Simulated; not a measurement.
Rock-salt ZrC: band gap by level of theory

No measured value is used here.

```
level (code)           value (eV)  cell (Å³/atom)
---------------------  ----------  --------------
LDA+SOC             0.00           12.91
PBEsol+SOC          0.00           12.91
revPBE              0.00           13.19
PBE-D3(BJ)          0.00           12.76
rVV10               0.00           13.30
r²SCAN+SOC          0.00           12.91
r²SCAN-D4           0.00           13.01
HSE06               0.00           12.91
Hartree–Fock        1.74           13.74
```

Computed values are for a static lattice. Levels without +SOC have no spin–orbit coupling; where heavier elements are present it shifts gaps, mostly down, and can invert bands. A gap of zero means that the bands touch or overlap; how far they overlap is not shown.  HSE06: the run warned that the count of filled bands differs between k points. Values are at the level's own relaxed cell; LDA+SOC, PBEsol+SOC, r²SCAN+SOC and HSE06 at one cell taken from a published first-principles study. Cutoffs and k meshes differ between the levels. The program's density-functional and Hartree–Fock values are scalar-relativistic unless marked +SOC, with PAW data made under PBE.

The program is an electronic-structure code.
